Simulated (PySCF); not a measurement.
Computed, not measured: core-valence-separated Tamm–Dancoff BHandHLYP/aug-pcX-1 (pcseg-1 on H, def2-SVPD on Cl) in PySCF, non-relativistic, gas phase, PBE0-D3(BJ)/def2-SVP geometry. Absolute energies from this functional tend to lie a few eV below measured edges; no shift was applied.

Main lines of an unknown, eV (oscillator strength): C K: 284.5 (0.050), 284.6 (0.078), 285.2 (0.056), 285.8 (0.016), 286.7 (0.024); O K: 533.9 (0.015), 534.3 (0.017), 534.7 (0.004), 535.4 (0.020), 535.8 (0.002). Listed: the first five lines at most of each edge with a tenth or more of its strongest line's intensity; roots within 0.03 eV on the same or equivalent atoms are summed. Only the lowest roots were sought, and the top ones are left out.

**Question.** Which candidate gives them?
A. `CO/C(C)=C/Cl`
B. `ClC[C@H]1CCO1`
C. `Cl[C@H]1COCC1`
D. `ClCC1COC1`

**Answer.** A. 

- `CO/C(C)=C/Cl`: C K: 284.5 (0.050), 284.6 (0.078), 285.2 (0.056), 285.8 (0.016), 286.7 (0.024); O K: 533.9 (0.015), 534.3 (0.017), 534.7 (0.004), 535.4 (0.020), 535.8 (0.002). First C line listed at 284.5 eV, hole on the vinylic C–Cl carbon (1s→π*); first O line listed at 533.9 eV, hole on the ether oxygen.
- `Cl[C@@H]1CCOC1`: C K: 284.9 (0.068), 285.8 (0.017), 286.0 (0.021), 286.9 (0.032), 286.9 (0.024); O K: 533.7 (0.005), 534.3 (0.031), 534.4 (0.012), 534.8 (0.003), 535.1 (0.014). First C line listed at 284.9 eV, hole on the sp3 C–Cl carbon; first O line listed at 533.7 eV, hole on the cyclic ether oxygen.
- `ClCC1COC1`: C K: 285.0 (0.068), 286.0 (0.019), 286.5 (0.042), 286.6 (0.014), 286.6 (0.046); O K: 532.9 (0.012), 533.5 (0.030), 534.0 (0.010), 534.9 (0.023). First C line listed at 285.0 eV, hole on the sp3 C–Cl carbon; first O line listed at 532.9 eV, hole on the cyclic ether oxygen.
- `ClC[C@H]1CCO1`: C K: 284.9 (0.068), 285.8 (0.015), 286.2 (0.024), 286.3 (0.013), 286.5 (0.044); O K: 533.0 (0.011), 533.6 (0.040), 534.1 (0.008), 534.7 (0.010), 534.9 (0.005). First C line listed at 284.9 eV, hole on the sp3 C–Cl carbon; first O line listed at 533.0 eV, hole on the cyclic ether oxygen.

One conformer each; other structures than these candidates weren't tested.

Conformer computed: `[CH3:1][O:2]/[C:3]([CH3:4])=[CH:5]/[Cl:6]`: C1–O2–C3–C4 180°.

Run times: 4 timed runs behind this (inputs of 13 atoms) needed 17 to 61 s of wall time each, on one thread of Intel Xeon Platinum 8488C (where recorded). Some hosts were shared, so the times are rough.
